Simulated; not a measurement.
Nudged elastic band run: C2H3ClO

input.yaml

```yaml
crystal:
  periodic: [false, false, false]
  atoms:
    - { symbol: Cl, position_ang: [-2.039137, 0.544294, -0.034225] }
    - { symbol: C, position_ang: [-0.394178, 0.139653, -0.520428] }
    - { symbol: C, position_ang: [0.621981, -0.136739, 0.48764] }
    - { symbol: O, position_ang: [0.029307, -1.15314, -0.310827] }
    - { symbol: H, position_ang: [-0.156846, 0.592043, -1.490246] }
    - { symbol: H, position_ang: [0.321929, -0.13033, 1.542091] }
    - { symbol: H, position_ang: [1.678144, 0.076219, 0.280394] }
basis:
  gaussian: { orbitals: def2-SVP }
hamiltonian:
  xc: pbe0
  dispersion: d4
neb:
  order_check: false
  images: 5
  f_tol: 0.05
  max_iterations: 60
  optimiser: fire
  climbing: true
  final_atoms:
    - { symbol: Cl, position_ang: [-1.81333978, 1.26461741, 0.8623427] }
    - { symbol: C, position_ang: [-0.91127076, 0.51404903, -0.37075993] }
    - { symbol: C, position_ang: [0.26710354, -0.16393552, 0.17965531] }
    - { symbol: O, position_ang: [0.91253331, -0.99732187, -0.71620777] }
    - { symbol: H, position_ang: [0.620022, -0.73406102, -1.59947711] }
    - { symbol: H, position_ang: [0.10223059, -0.68856521, 1.14140854] }
    - { symbol: H, position_ang: [0.8839211, 0.73721718, 0.45743726] }
  initial_path:
    images:
      - { positions_ang: [[-2.039137, 0.544294, -0.034225], [-0.394178, 0.139653, -0.520428], [0.621981, -0.136739, 0.48764], [0.029307, -1.15314, -0.310827], [-0.156846, 0.592043, -1.490246], [0.321929, -0.13033, 1.542091], [1.678144, 0.076219, 0.280394]] }
      - { positions_ang: [[-2.03620599, 0.5790601, 0.02547048], [-0.41697049, 0.23997133, -0.49296475], [0.5984611, -0.12658429, 0.48305185], [0.05399393, -1.06192757, -0.40018006], [-0.11513431, 0.37895963, -1.50302799], [0.31510976, -0.20756775, 1.52838462], [1.661946, 0.13008855, 0.31366486]] }
      - { positions_ang: [[-2.03327498, 0.61382619, 0.08516595], [-0.43976297, 0.34028965, -0.4655015], [0.5749412, -0.11642958, 0.4784637], [0.07868087, -0.97071514, -0.48953313], [-0.07342263, 0.16587627, -1.51580998], [0.30829052, -0.28480549, 1.51467824], [1.645748, 0.18395811, 0.34693572]] }
      - { positions_ang: [[-2.03034398, 0.64859229, 0.14486143], [-0.46255546, 0.44060798, -0.43803826], [0.5514213, -0.10627487, 0.47387555], [0.1033678, -0.87950271, -0.57888619], [-0.03171094, -0.0472071, -1.52859197], [0.30147128, -0.36204324, 1.50097186], [1.62955, 0.23782766, 0.38020658]] }
      - { positions_ang: [[-1.95800924, 0.853934, 0.38402185], [-0.61212723, 0.46508833, -0.41561215], [0.45664871, -0.12549509, 0.37580213], [0.37308964, -0.91877577, -0.62466005], [0.18553337, -0.27615841, -1.55222035], [0.23505772, -0.4708839, 1.38111742], [1.38100703, 0.40429083, 0.40595014]] }
      - { positions_ang: [[-1.88567451, 1.0592757, 0.62318227], [-0.76169899, 0.48956868, -0.39318604], [0.36187612, -0.1447153, 0.27772872], [0.64281147, -0.95804882, -0.67043391], [0.40277769, -0.50510971, -1.57584873], [0.16864415, -0.57972455, 1.26126298], [1.13246407, 0.57075401, 0.4316937]] }
      - { positions_ang: [[-1.81333978, 1.26461741, 0.8623427], [-0.91127076, 0.51404903, -0.37075993], [0.26710354, -0.16393552, 0.17965531], [0.91253331, -0.99732187, -0.71620777], [0.620022, -0.73406102, -1.59947711], [0.10223059, -0.68856521, 1.14140854], [0.8839211, 0.73721718, 0.45743726]] }
```

Run as:

```bash
$ dft run input.yaml --threads 1 --pin off --max-ram 2048MiB --backend cpu --events-out ev --progress --plain --runs-dir out
```

Output, in part (warnings, iteration lines, the closing report on the highest movable image, with atoms numbered from 0):

```
NEB end point (image 0): max|allowed force component| = 9.525e-3 eV/Å (the criterion of neb.relax_end_points is 1.000e-2)
NEB end point (image 6): max|allowed force component| = 1.557e-2 eV/Å (the criterion of neb.relax_end_points is 1.000e-2)
NEB iter   1: max|band force component| = 7.805e0 eV/Å  barrier→ = 4.6677 eV  barrier← = 2.2597 eV  Δτ_max = 0.1419 Å  (186 SCF iters)
NEB iter   2: max|band force component| = 2.525e0 eV/Å  barrier→ = 3.5787 eV  barrier← = 1.1708 eV  Δτ_max = 0.0464 Å  (158 SCF iters)
NEB iter   3: max|band force component| = 2.379e0 eV/Å  barrier→ = 3.3168 eV  barrier← = 0.9088 eV  Δτ_max = 0.0792 Å  (156 SCF iters)
NEB iter   4: max|band force component| = 1.837e0 eV/Å  barrier→ = 3.1351 eV  barrier← = 0.7272 eV  Δτ_max = 0.0333 Å  (154 SCF iters)
NEB iter   5: max|band force component| = 1.108e0 eV/Å  barrier→ = 3.0184 eV  barrier← = 0.6105 eV  Δτ_max = 0.0197 Å  (154 SCF iters)
NEB iter   6: max|band force component| = 1.122e0 eV/Å  barrier→ = 2.9688 eV  barrier← = 0.5608 eV  Δτ_max = 0.0374 Å  (155 SCF iters)
NEB iter   7: max|band force component| = 1.037e0 eV/Å  barrier→ = 2.8953 eV  barrier← = 0.4873 eV  Δτ_max = 0.0522 Å  (154 SCF iters)
NEB iter   8: max|band force component| = 7.662e-1 eV/Å  barrier→ = 2.8183 eV  barrier← = 0.4103 eV  Δτ_max = 0.0599 Å  (156 SCF iters)
NEB iter   9: max|band force component| = 6.158e-1 eV/Å  barrier→ = 2.9664 eV  barrier← = 0.5584 eV  Δτ_max = 0.0092 Å  (157 SCF iters)
NEB iter  10: max|band force component| = 6.285e-1 eV/Å  barrier→ = 2.9709 eV  barrier← = 0.5630 eV  Δτ_max = 0.0183 Å  (148 SCF iters)
NEB iter  11: max|band force component| = 5.445e-1 eV/Å  barrier→ = 2.9880 eV  barrier← = 0.5800 eV  Δτ_max = 0.0258 Å  (144 SCF iters)
NEB iter  12: max|band force component| = 1.480e0 eV/Å  barrier→ = 3.0160 eV  barrier← = 0.6080 eV  CI = image 3  Δτ_max = 0.0431 Å  (153 SCF iters)
NEB iter  13: max|band force component| = 1.086e0 eV/Å  barrier→ = 3.0979 eV  barrier← = 0.6899 eV  CI = image 3  Δτ_max = 0.0178 Å  (152 SCF iters)
NEB iter  14: max|band force component| = 8.630e-1 eV/Å  barrier→ = 3.1142 eV  barrier← = 0.7063 eV  CI = image 3  Δτ_max = 0.0144 Å  (143 SCF iters)
NEB iter  15: max|band force component| = 6.788e-1 eV/Å  barrier→ = 3.1199 eV  barrier← = 0.7119 eV  CI = image 3  Δτ_max = 0.0257 Å  (136 SCF iters)
NEB iter  16: max|band force component| = 4.275e-1 eV/Å  barrier→ = 3.1176 eV  barrier← = 0.7096 eV  CI = image 3  Δτ_max = 0.0307 Å  (145 SCF iters)
NEB iter  17: max|band force component| = 4.057e-1 eV/Å  barrier→ = 3.0983 eV  barrier← = 0.6903 eV  CI = image 3  Δτ_max = 0.0277 Å  (145 SCF iters)
NEB iter  18: max|band force component| = 4.785e-1 eV/Å  barrier→ = 3.0787 eV  barrier← = 0.6707 eV  CI = image 3  Δτ_max = 0.0099 Å  (150 SCF iters)
NEB iter  19: max|band force component| = 3.899e-1 eV/Å  barrier→ = 3.0754 eV  barrier← = 0.6674 eV  CI = image 3  Δτ_max = 0.0168 Å  (133 SCF iters)
NEB iter  20: max|band force component| = 3.455e-1 eV/Å  barrier→ = 3.0735 eV  barrier← = 0.6655 eV  CI = image 3  Δτ_max = 0.0194 Å  (139 SCF iters)
NEB iter  21: max|band force component| = 2.497e-1 eV/Å  barrier→ = 3.0718 eV  barrier← = 0.6638 eV  CI = image 3  Δτ_max = 0.0215 Å  (141 SCF iters)
NEB iter  22: max|band force component| = 2.147e-1 eV/Å  barrier→ = 3.0688 eV  barrier← = 0.6608 eV  CI = image 3  Δτ_max = 0.0036 Å  (144 SCF iters)
NEB iter  23: max|band force component| = 1.784e-1 eV/Å  barrier→ = 3.0674 eV  barrier← = 0.6594 eV  CI = image 3  Δτ_max = 0.0068 Å  (127 SCF iters)
NEB iter  24: max|band force component| = 1.238e-1 eV/Å  barrier→ = 3.0660 eV  barrier← = 0.6581 eV  CI = image 3  Δτ_max = 0.0087 Å  (129 SCF iters)
NEB iter  25: max|band force component| = 1.215e-1 eV/Å  barrier→ = 3.0648 eV  barrier← = 0.6568 eV  CI = image 3  Δτ_max = 0.0093 Å  (128 SCF iters)
NEB iter  26: max|band force component| = 1.417e-1 eV/Å  barrier→ = 3.0636 eV  barrier← = 0.6557 eV  CI = image 3  Δτ_max = 0.0092 Å  (129 SCF iters)
NEB iter  27: max|band force component| = 1.651e-1 eV/Å  barrier→ = 3.0620 eV  barrier← = 0.6540 eV  CI = image 3  Δτ_max = 0.0101 Å  (129 SCF iters)
NEB iter  28: max|band force component| = 1.321e-1 eV/Å  barrier→ = 3.0612 eV  barrier← = 0.6532 eV  CI = image 3  Δτ_max = 0.0105 Å  (135 SCF iters)
NEB iter  29: max|band force component| = 1.353e-1 eV/Å  barrier→ = 3.0611 eV  barrier← = 0.6532 eV  CI = image 3  Δτ_max = 0.0006 Å  (144 SCF iters)
NEB iter  30: max|band force component| = 1.296e-1 eV/Å  barrier→ = 3.0610 eV  barrier← = 0.6531 eV  CI = image 3  Δτ_max = 0.0012 Å  (106 SCF iters)
NEB iter  31: max|band force component| = 1.187e-1 eV/Å  barrier→ = 3.0609 eV  barrier← = 0.6529 eV  CI = image 3  Δτ_max = 0.0018 Å  (108 SCF iters)
NEB iter  32: max|band force component| = 1.033e-1 eV/Å  barrier→ = 3.0607 eV  barrier← = 0.6528 eV  CI = image 3  Δτ_max = 0.0023 Å  (109 SCF iters)
NEB iter  33: max|band force component| = 8.487e-2 eV/Å  barrier→ = 3.0606 eV  barrier← = 0.6527 eV  CI = image 3  Δτ_max = 0.0026 Å  (108 SCF iters)
NEB iter  34: max|band force component| = 6.464e-2 eV/Å  barrier→ = 3.0606 eV  barrier← = 0.6526 eV  CI = image 3  Δτ_max = 0.0029 Å  (109 SCF iters)
NEB iter  35: max|band force component| = 4.735e-2 eV/Å  barrier→ = 3.0606 eV  barrier← = 0.6526 eV  CI = image 3  Δτ_max = 0.0000 Å  (250 SCF iters)
Total energy: -16672.40159282 eV, -612.6994575763 hartree
Atom 0 at    -2.041712     0.674534     0.198003 Å, force    -0.012757     0.002002     0.015322 eV/Å
Atom 1 at    -0.439999     0.667859    -0.425607 Å, force     0.000913     0.002649     0.008030 eV/Å
Atom 2 at     0.548461    -0.069663     0.402257 Å, force     0.003365    -0.015767    -0.007263 eV/Å
Atom 3 at     0.216109    -1.005291    -0.610136 Å, force     0.008628    -0.033522     0.045106 eV/Å
Atom 4 at    -0.035472    -0.200157    -1.389975 Å, force     0.014597     0.033591    -0.046843 eV/Å
Atom 5 at     0.222707    -0.418300     1.390942 Å, force    -0.006810     0.010571    -0.007711 eV/Å
Atom 6 at     1.591107     0.283016     0.388915 Å, force    -0.007936     0.000477    -0.006641 eV/Å
Dipole moment:     0.188646     0.032300     0.224505 e Å
```

The forces met the threshold. Neighbouring images differ by up to 1.6 eV, so the band resolves the path poorly. Another band between the same ends (5 images) ends at a top of the same energy, where a vibrational analysis finds 1 clearly imaginary mode. The orbitals stay closed-shell, which can raise the energy where a bond breaks towards radicals; this wasn't checked here.

Final band (atoms are numbered from 1 in the order of the input):

```json
{"image": "0", "path coordinate (Å)": "0.00", "energy (kJ/mol)": "0.0", "C2–O4 (Å)": "1.38", "C2–H5 (Å)": "1.10", "O4–H5 (Å)": "2.11"}
{"image": "1", "path coordinate (Å)": "0.42", "energy (kJ/mol)": "43.4", "C2–O4 (Å)": "1.42", "C2–H5 (Å)": "1.08", "O4–H5 (Å)": "1.89"}
{"image": "2", "path coordinate (Å)": "0.84", "energy (kJ/mol)": "195.2", "C2–O4 (Å)": "1.63", "C2–H5 (Å)": "1.12", "O4–H5 (Å)": "1.55"}
{"image": "3", "path coordinate (Å)": "1.25", "energy (kJ/mol)": "295.3", "C2–O4 (Å)": "1.81", "C2–H5 (Å)": "1.36", "O4–H5 (Å)": "1.15"}
{"image": "4", "path coordinate (Å)": "1.94", "energy (kJ/mol)": "259.2", "C2–O4 (Å)": "2.12", "C2–H5 (Å)": "2.04", "O4–H5 (Å)": "0.98"}
{"image": "5", "path coordinate (Å)": "2.62", "energy (kJ/mol)": "249.1", "C2–O4 (Å)": "2.30", "C2–H5 (Å)": "2.18", "O4–H5 (Å)": "0.97"}
{"image": "6", "path coordinate (Å)": "3.29", "energy (kJ/mol)": "232.3", "C2–O4 (Å)": "2.39", "C2–H5 (Å)": "2.33", "O4–H5 (Å)": "0.97"}
```

Run time: 6.8 min on 1 thread of Arm Neoverse V1 (shared host), peak memory 0.15 GiB.
